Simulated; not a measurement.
# CH2F2: interaction energy of a dimer with the counterpoise correction

How strongly do two molecules of CH2F2 bind, and how much of that is basis error? A script is to give the interaction energy of a dimer with the counterpoise correction; the system is CH2F2.

All numbers are computed with an electronic-structure code through its Python package. Level of theory: MP2/def2-SVPD.

**1. The structure**

Bond lengths: F1–C2 1.314 Å, C2–F3 1.323 Å, C2–H4 1.072 Å, C2–H5 1.099 Å. Angles: F1–C2–F3 104.8°, F1–C2–H4 113.0°, F1–C2–H5 112.4°, F3–C2–H4 106.8°, F3–C2–H5 109.9°, H4–C2–H5 109.7°.

The script holds or builds the structure itself.

**2. Script**

File dimer.py:

```python
'''Binding of a CH2F2 dimer at a trial geometry.'''

import logging
import sys

import dft as az

logging.basicConfig(stream=sys.stdout, format='[%(levelname)s] %(message)s')
logger = logging.getLogger('ch2f2')
logger.setLevel(logging.INFO)

FIRST = [
    ('F', (-1.0368, 0.1996, 0.7387)),
    ('C', (-0.0215, 0.0029, -0.072)),
    ('F', (1.0192, -0.1733, 0.7254)),
    ('H', (-0.1183, -0.8907, -0.6568)),
    ('H', (0.1573, 0.8614, -0.7352)),
]
SECOND = [
    ('F', (2.8755, -2.7077, 0.2384)),
    ('C', (2.5383, -3.0164, -0.9936)),
    ('F', (1.2483, -2.7345, -1.0722)),
    ('H', (3.0328, -2.4116, -1.7282)),
    ('H', (2.7026, -4.08, -1.2187)),
]

def energy(atoms, ghosts=()):
    molecule = az.Crystal.molecule()
    for symbol, xyz in atoms:
        molecule = molecule.atom(symbol, xyz)
    calc = (
        molecule.calculation()
        .basis(gaussian='def2-SVPD')
        .correlation('MP2')
    )
    deck = calc.input()
    if ghosts:
        deck = deck.set(az.key.basis.gaussian.ghost_atoms, [{'symbol': s, 'position_ang': list(xyz)} for s, xyz in ghosts])
    return az.Session.from_dict(deck).plan().execute().report['free_energy_ev']

# ghost atoms carry the functions of the partner
both = energy(FIRST + SECOND)
alone = energy(FIRST) + energy(SECOND)
ghosted = energy(FIRST, SECOND) + energy(SECOND, FIRST)
logger.info(f'dimer {both:.6f} eV')
logger.info(f'interaction, uncorrected   {(both - alone):8.3f} eV')
logger.info(f'interaction, counterpoise  {(both - ghosted):8.3f} eV')
logger.info(f'basis-set superposition    {(alone - ghosted):8.3f} eV')
```

**3. The input behind the calls**

The package turns the script's settings into the engine's input (first run):

```yaml
crystal:
  periodic: [false, false, false]
  atoms:
    - { symbol: F, position_ang: [-1.0368, 0.1996, 0.7387] }
    - { symbol: C, position_ang: [-0.0215, 0.0029, -0.072] }
    - { symbol: F, position_ang: [1.0192, -0.1733, 0.7254] }
    - { symbol: H, position_ang: [-0.1183, -0.8907, -0.6568] }
    - { symbol: H, position_ang: [0.1573, 0.8614, -0.7352] }
    - { symbol: F, position_ang: [2.8755, -2.7077, 0.2384] }
    - { symbol: C, position_ang: [2.5383, -3.0164, -0.9936] }
    - { symbol: F, position_ang: [1.2483, -2.7345, -1.0722] }
    - { symbol: H, position_ang: [3.0328, -2.4116, -1.7282] }
    - { symbol: H, position_ang: [2.7026, -4.08, -1.2187] }
basis:
  gaussian:
    orbitals: def2-SVPD
correlation:
  method: mp2
```

**4. The run**

Started as:

```console
python dimer.py
```

Log:

```text
[INFO] dimer -12966.531353 eV
[INFO] interaction, uncorrected     -0.088 eV
[INFO] interaction, counterpoise    -0.010 eV
[INFO] basis-set superposition       0.078 eV
```

Wall time 11 s (1 thread of Arm Neoverse V2, shared host); peak memory 0.41 GiB.

**5. What changed from run to run**

The engine's inputs for some of the other runs:

Run 3, against run 1:

```diff
@@ -4,5 +3,0 @@
-    - { symbol: F, position_ang: [-1.0368, 0.1996, 0.7387] }
-    - { symbol: C, position_ang: [-0.0215, 0.0029, -0.072] }
-    - { symbol: F, position_ang: [1.0192, -0.1733, 0.7254] }
-    - { symbol: H, position_ang: [-0.1183, -0.8907, -0.6568] }
-    - { symbol: H, position_ang: [0.1573, 0.8614, -0.7352] }
```

Run 4, against run 1:

```diff
@@ -9,5 +8,0 @@
-    - { symbol: F, position_ang: [2.8755, -2.7077, 0.2384] }
-    - { symbol: C, position_ang: [2.5383, -3.0164, -0.9936] }
-    - { symbol: F, position_ang: [1.2483, -2.7345, -1.0722] }
-    - { symbol: H, position_ang: [3.0328, -2.4116, -1.7282] }
-    - { symbol: H, position_ang: [2.7026, -4.08, -1.2187] }
@@ -16,0 +12,6 @@
+    ghost_atoms:
+      - { symbol: F, position_ang: [2.8755, -2.7077, 0.2384] }
+      - { symbol: C, position_ang: [2.5383, -3.0164, -0.9936] }
+      - { symbol: F, position_ang: [1.2483, -2.7345, -1.0722] }
+      - { symbol: H, position_ang: [3.0328, -2.4116, -1.7282] }
+      - { symbol: H, position_ang: [2.7026, -4.08, -1.2187] }
```

Run 5, against run 1:

```diff
@@ -4,5 +3,0 @@
-    - { symbol: F, position_ang: [-1.0368, 0.1996, 0.7387] }
-    - { symbol: C, position_ang: [-0.0215, 0.0029, -0.072] }
-    - { symbol: F, position_ang: [1.0192, -0.1733, 0.7254] }
-    - { symbol: H, position_ang: [-0.1183, -0.8907, -0.6568] }
-    - { symbol: H, position_ang: [0.1573, 0.8614, -0.7352] }
@@ -16,0 +12,6 @@
+    ghost_atoms:
+      - { symbol: F, position_ang: [-1.0368, 0.1996, 0.7387] }
+      - { symbol: C, position_ang: [-0.0215, 0.0029, -0.072] }
+      - { symbol: F, position_ang: [1.0192, -0.1733, 0.7254] }
+      - { symbol: H, position_ang: [-0.1183, -0.8907, -0.6568] }
+      - { symbol: H, position_ang: [0.1573, 0.8614, -0.7352] }
```

**6. Run by run**

One row for each of the 5 runs:

```tsv
run	system	ghost atoms	energy (eV)	iterations in all	CPU time (s)
1	C2H4F4	not set	-12966.5314	14	4.6
2	CH2F2	not set	-6483.2215	11	0.52
3	CH2F2	not set	-6483.2215	11	0.51
4	CH2F2	a list of 5	-6483.2549	11	2.5
5	CH2F2	a list of 5	-6483.2661	11	2.5
```

Totals carry meaning only in balanced differences at one level of theory.

**7. Summary of results**

| quantity | value |
| --- | --- |
| interaction energy, uncorrected | -0.088 eV |
| interaction energy, counterpoise | -0.010 eV |
| runs compared | 5 |

**Reading.** The counterpoise correction takes away 89 % of the apparent binding. Uncorrected it is -0.088 eV, with the counterpoise correction -0.010 eV; the difference, 0.08 eV, is the superposition error. The dimer is a generated trial pose of unrelaxed monomers, not a minimum, so the figure is no binding energy, and the basis set is small.
